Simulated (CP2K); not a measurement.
# AlH2O (SMILES [O][AlH2]): UPBE/TZV2P-MOLOPT-PBE-GTH (core potential)

Aim: the vertical doublet–quartet gap of AlH2O at UPBE/TZV2P-MOLOPT-PBE-GTH (core potential), from 2 runs. 

The results are computed with CP2K 2026.2.

2 further runs of the same task are left out: 1 that didn't finish, 1 set aside as unsound or not needed.

### 1 The molecule

The species is AlH2O (4 atoms), meant as a doublet with charge 0. As SMILES, `[O][AlH2]`. The shape is that of a PBE0-D4/def2-TZVP optimisation.

Bond lengths: O1–Al2 1.727 Å, Al2–H3 1.578 Å, Al2–H4 1.578 Å. Angles: O1–Al2–H3 115.8°, O1–Al2–H4 115.8°, H3–Al2–H4 128.3°.

### 2 The energy at UPBE/TZV2P-MOLOPT-PBE-GTH (core potential)

molecule.inp

```
&GLOBAL
   PROJECT_NAME molecule
   RUN_TYPE ENERGY
   PRINT_LEVEL MEDIUM
&END GLOBAL

&FORCE_EVAL
   METHOD Quickstep
   &DFT
      BASIS_SET_FILE_NAME BASIS_MOLOPT_UZH
      POTENTIAL_FILE_NAME POTENTIAL_UZH
      CHARGE 0
      MULTIPLICITY 2
      UNRESTRICTED_KOHN_SHAM T
      &QS
         METHOD GPW
         EPS_DEFAULT 1.0E-10
      &END QS
      # real-space grids
      &MGRID
         CUTOFF 400
         REL_CUTOFF 50
         NGRIDS 4
      &END MGRID
      &POISSON
         PERIODIC NONE
         POISSON_SOLVER MULTIPOLE
      &END POISSON
      # self-consistent field
      &SCF
         SCF_GUESS ATOMIC
         EPS_SCF 1.0E-05
         MAX_SCF 40
         &OT ON
            MINIMIZER DIIS
            PRECONDITIONER FULL_ALL
         &END OT
         &OUTER_SCF
            EPS_SCF 1.0E-05
            MAX_SCF 2
         &END OUTER_SCF
      &END SCF
      # exchange and correlation
      &XC
         &XC_FUNCTIONAL PBE
         &END XC_FUNCTIONAL
      &END XC
      # extra output
      &PRINT
         &MOMENTS
            PERIODIC F
            REFERENCE COM
            MAX_MOMENT 1
         &END MOMENTS
         &MO_CUBES
            NLUMO 2
            NHOMO -1
            WRITE_CUBE F
         &END MO_CUBES
         &HIRSHFELD OFF
         &END HIRSHFELD
      &END PRINT
   &END DFT
   &SUBSYS
      # vacuum box
      &CELL
         ABC [angstrom] 9.3 9 9.5
         PERIODIC NONE
      &END CELL
      &COORD
         O      4.721850     3.508450     5.988700
         Al     4.670550     4.394650     4.506900
         H      3.509650     4.003950     3.511300
         H      5.790350     5.491550     4.322000
      &END COORD
      &KIND O
         BASIS_SET TZV2P-MOLOPT-PBE-GTH-q6
         POTENTIAL GTH-PBE-q6
      &END KIND
      &KIND Al
         BASIS_SET TZV2P-MOLOPT-PBE-GTH-q3
         POTENTIAL GTH-PBE-q3
      &END KIND
      &KIND H
         BASIS_SET TZV2P-MOLOPT-PBE-GTH-q1
         POTENTIAL GTH-PBE-q1
      &END KIND
   &END SUBSYS
&END FORCE_EVAL
```

Launch:

```bash
$ OMP_NUM_THREADS=1 cp2k.psmp molecule.inp > molecule.out
```

Log:

```text
CP2K| version string:                                       CP2K version 2026.2
[...]
 GLOBAL| Method name                                                        CP2K
[...]
 GLOBAL| Run type                                                         ENERGY
[...]
 DFT| Spin unrestricted (spin-polarized) Kohn-Sham calculation               UKS
 DFT| Multiplicity                                                             2
[...]
 DFT| Charge                                                                   0
[...]
 FUNCTIONAL| PBE:
 QS| Method:                                                                 GPW
[...]
 QS| Density cutoff [a.u.]:                                                200.0
[...]
 QS| Relative density cutoff [a.u.]:                                        25.0
[...]
                             - Atoms:                                          4
[...]
                             - Spherical basis functions:                     86
[...]
 Number of electrons:                                                          6
[...]
     1 OT DIIS     0.15E+00    1.7     0.05844483       -18.6757462018 -1.87E+01
[...]
    10 OT DIIS     0.15E+00    1.9     0.00000638       -19.1829024513 -7.08E-08
  *** SCF run converged in    10 steps ***
[...]
  Overlap energy of the core charge distribution:               0.00000000385728
  Self energy of the core charge distribution:                -49.99604773627390
  Core Hamiltonian energy:                                     13.81425185014266
  Hartree energy:                                              21.88766239117063
  Exchange-correlation energy:                                 -4.88876896018128
  Total energy:                                               -19.18290245128461
[...]
                     Mulliken Population Analysis
 #  Atom  Element  Kind  Atomic population (alpha,beta) Net charge  Spin moment
       1     O        1         3.687615     2.790301    -0.477916     0.897313
       2     Al       2         1.149140     1.164775     0.686085    -0.015634
       3     H        3         0.581707     0.522335    -0.104043     0.059372
       4     H        3         0.581538     0.522589    -0.104126     0.058949
 # Total charge and spin        6.000000     5.000000     0.000000     1.000000
[...]
  Dipole moment [Debye]
    X= -0.5842397E-01 Y=  0.1046031E+01 Z= -0.1747496E+01  Total=      2.0374827
[...]
 WARNING : did not converge in ot_eigensolver
 number of iterations          299  exceeded maximum
 current gradient / target gradient   1.1614500975441898E-003  /    1.0000000000000001E-005
[...]
 WARNING : did not converge in ot_eigensolver
 number of iterations          299  exceeded maximum
 current gradient / target gradient   2.7180215412203490E-005  /    1.0000000000000001E-005
[...]
 HOMO - LUMO gap [eV] :    1.515634
 ENERGY| Total FORCE_EVAL ( QS ) energy [hartree]            -19.182902451284612
[...]
```

Wall time 98 s (1 thread of Arm Neoverse V1, shared host); peak memory 0.92 GiB.

### 3 The quartet, same level

molecule.xyz

```xyz
4

O      0.062600    -0.856300     1.401400
Al     0.011300     0.029900    -0.080400
H     -1.149600    -0.360800    -1.076000
H      1.131100     1.126800    -0.265300
```

calc.inp

```
&GLOBAL
  PROJECT calc
  RUN_TYPE ENERGY
  PRINT_LEVEL MEDIUM
&END GLOBAL

&FORCE_EVAL
  METHOD QS
  &DFT
    BASIS_SET_FILE_NAME BASIS_MOLOPT_UZH
    POTENTIAL_FILE_NAME POTENTIAL_UZH
    MULTIPLICITY 4
    LSD T
    &QS
      METHOD GPW
      EPS_DEFAULT 1.0E-10
    &END QS
    &MGRID
      CUTOFF 400
      REL_CUTOFF 50
      NGRIDS 4
    &END MGRID
    &POISSON
      PERIODIC NONE
      POISSON_SOLVER MULTIPOLE
    &END POISSON
    &SCF
      SCF_GUESS ATOMIC
      EPS_SCF 1.0E-05
      MAX_SCF 40
      &OT
        MINIMIZER DIIS
        PRECONDITIONER FULL_ALL
      &END OT
      &OUTER_SCF
        EPS_SCF 1.0E-05
        MAX_SCF 2
      &END OUTER_SCF
    &END SCF
    &XC
      &XC_FUNCTIONAL PBE
      &END XC_FUNCTIONAL
    &END XC
    &PRINT
      &MOMENTS
        PERIODIC F
        REFERENCE COM
        MAX_MOMENT 1
      &END MOMENTS
      &MO_CUBES
        NLUMO 2
        NHOMO -1
        WRITE_CUBE F
      &END MO_CUBES
      &HIRSHFELD OFF
      &END HIRSHFELD
    &END PRINT
  &END DFT
  &SUBSYS
    &CELL
      ABC 9.3 9 9.5
      PERIODIC NONE
    &END CELL
    &TOPOLOGY
      COORD_FILE_NAME molecule.xyz
      COORD_FILE_FORMAT XYZ
      &CENTER_COORDINATES
      &END CENTER_COORDINATES
    &END TOPOLOGY
    &KIND O
      BASIS_SET TZV2P-MOLOPT-PBE-GTH-q6
      POTENTIAL GTH-PBE-q6
    &END KIND
    &KIND Al
      BASIS_SET TZV2P-MOLOPT-PBE-GTH-q3
      POTENTIAL GTH-PBE-q3
    &END KIND
    &KIND H
      BASIS_SET TZV2P-MOLOPT-PBE-GTH-q1
      POTENTIAL GTH-PBE-q1
    &END KIND
  &END SUBSYS
&END FORCE_EVAL
```

Launch:

```bash
$ OMP_NUM_THREADS=1 cp2k.psmp -i calc.inp > calc.out 2>&1
```

Log:

```text
CP2K| version string:                                       CP2K version 2026.2
[...]
 GLOBAL| Method name                                                        CP2K
[...]
 GLOBAL| Run type                                                         ENERGY
[...]
 DFT| Spin unrestricted (spin-polarized) Kohn-Sham calculation               UKS
 DFT| Multiplicity                                                             4
[...]
 DFT| Charge                                                                   0
[...]
 FUNCTIONAL| PBE:
 QS| Method:                                                                 GPW
[...]
 QS| Density cutoff [a.u.]:                                                200.0
[...]
 QS| Relative density cutoff [a.u.]:                                        25.0
[...]
                             - Atoms:                                          4
[...]
                             - Spherical basis functions:                     86
[...]
 Number of electrons:                                                          7
[...]
     1 OT DIIS     0.15E+00    1.7     0.05422456       -18.5329463825 -1.85E+01
[...]
    30 OT DIIS     0.15E+00    1.8     0.00000806       -19.0041279577 -1.98E-07
  *** SCF run converged in    30 steps ***
[...]
  Overlap energy of the core charge distribution:               0.00000000385728
  Self energy of the core charge distribution:                -49.99604773627390
  Core Hamiltonian energy:                                     13.82938764857841
  Hartree energy:                                              21.97804900469270
  Exchange-correlation energy:                                 -4.81551687856102
  Total energy:                                               -19.00412795770653
[...]
                     Mulliken Population Analysis
 #  Atom  Element  Kind  Atomic population (alpha,beta) Net charge  Spin moment
       1     O        1         3.749737     2.451603    -0.201340     1.298135
       2     Al       2         1.990585     0.822183     0.187232     1.168401
       3     H        3         0.629818     0.363338     0.006844     0.266480
       4     H        3         0.629860     0.362876     0.007264     0.266984
 # Total charge and spin        7.000000     4.000000     0.000000     3.000000
[...]
  Dipole moment [Debye]
    X= -0.1995998E-02 Y=  0.1294820E+00 Z= -0.2230195E+00  Total=      0.2578900
[...]
 WARNING : did not converge in ot_eigensolver
 number of iterations          299  exceeded maximum
 current gradient / target gradient   6.6887149331783680E-004  /    1.0000000000000001E-005
[...]
 HOMO - LUMO gap [eV] :    1.329161
 ENERGY| Total FORCE_EVAL ( QS ) energy [hartree]            -19.004127957706526
[...]
```

It took 59 s on 1 thread of Arm Neoverse V1, shared host; peak memory 0.92 GiB.

### 4 Outcome

Level: UPBE/TZV2P-MOLOPT-PBE-GTH (core potential).

```
                                        quantity         value
                           doublet: total energy  -19.18290 Eh
                          doublet: dipole moment        2.04 D
     doublet: HOMO energy (highest over α and β)      -7.26 eV
      doublet: LUMO energy (lowest over α and β)      -5.75 eV
                                   doublet: ⟨S²⟩         0.755
                           quartet: total energy  -19.00413 Eh
                          quartet: dipole moment        0.26 D
     quartet: HOMO energy (highest over α and β)      -3.13 eV
                                   quartet: ⟨S²⟩         3.757
vertical energy of the quartet above the doublet      4.865 eV
```

In words: At this shape the quartet lies 4.86 eV (112 kcal/mol) above the doublet.
